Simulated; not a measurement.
Compare A (`CC(O)C#N`) with its isomer B (`CC1=NCO1`).

Gas-phase electronic energies from the program, PBE0-D4/def2-TZVP geometries. CBS: MP2 limit from def2 TZ/QZ plus the TZ coupled-cluster correction, frozen cores. DFT in def2-TZVPP. B3LYP here is the variant with VWN-RPA as its local correlation; programs differ in this. One conformer a species, not always the lowest.

A:

```xyz
10

C    -0.5276    0.1240   -1.0601
C    -0.1387   -0.0526    0.3932
O     0.0909   -1.4231    0.6187
C     1.0550    0.7447    0.7225
N     1.9859    1.3578    1.0037
H    -0.7274    1.1733   -1.2795
H     0.2759   -0.2288   -1.7071
H    -1.4257   -0.4615   -1.2583
H    -0.9499    0.3196    1.0348
H     0.3617   -1.5533    1.5322
```

B:

```xyz
10

C     1.536    0.122   -0.463
C     0.111    0.068   -0.100
N    -0.940    0.654   -0.544
C    -1.633   -0.117    0.478
O    -0.371   -0.724    0.899
H     2.131    0.445    0.394
H     1.671    0.822   -1.286
H     1.887   -0.868   -0.761
H    -2.072    0.472    1.284
H    -2.322   -0.873    0.098
```

(1) Which isomer does CCSD(T)/CBS put lower? Give the gap. (Estimate.)

(2) Give E(B) − E(A) in kJ/mol with BLYP-D4, PBE-D4, B3LYP, B2PLYP, ωB97M-V, HF/def2-TZVPP, CCSD(T)/def2-TZVPP. (Estimate.)

(3) Does the order hold for the free energy at 298.15 K (harmonic terms from PBE0-D4)? (An estimate is asked.)

Largest T1 diagnostic: 0.014.

Results:

(1) The calculation gave: A, by 77.0 kJ/mol.

(2) The program gave: BLYP-D4 73.0, PBE-D4 45.8, B3LYP 71.9, B2PLYP 78.7, ωB97M-V 66.4, HF/def2-TZVPP 94.7, CCSD(T)/def2-TZVPP 78.9. None reverses the order clearly.

(3) The program gave: Yes: G(B) − G(A) = +81.6 kJ/mol, for one conformer each.

Leaving LDA and LC-ωPBE aside and taking each functional with its dispersion term where it has one, the values spread over 32.9 kJ/mol, from PBE-D4 to B2PLYP. LDA lies −25.4 kJ/mol from PBE without D4. In def2-TZVPP, CCSD(T) changes the Hartree–Fock value by −15.7 kJ/mol (the triples alone add −4.0 kJ/mol) and MP2 changes it by −11.0 kJ/mol.

Wall-clock times of runs on species here (10 atoms): BLYP-D4/def2-TZVPP single point (2 runs), 2.4 to 2.8 s each; LC-wPBE/def2-TZVPP single point (2 runs), 2.9 to 3.3 s each; PBE0-D4/def2-TZVPP single point (2 runs), 3.2 to 3.4 s each; wB97M-V/def2-TZVPP single point (2 runs), 13 to 14 s each; PBE0-D4/def2-TZVP relaxation (2 runs), 22 to 33 s each; PBE0-D4/def2-TZVP vibrational analysis (2 runs), 2.7 to 3 min each. They ran on 2 threads of Arm Neoverse V1 or Arm Neoverse V2. The hosts were shared with other jobs. The program was a development build.
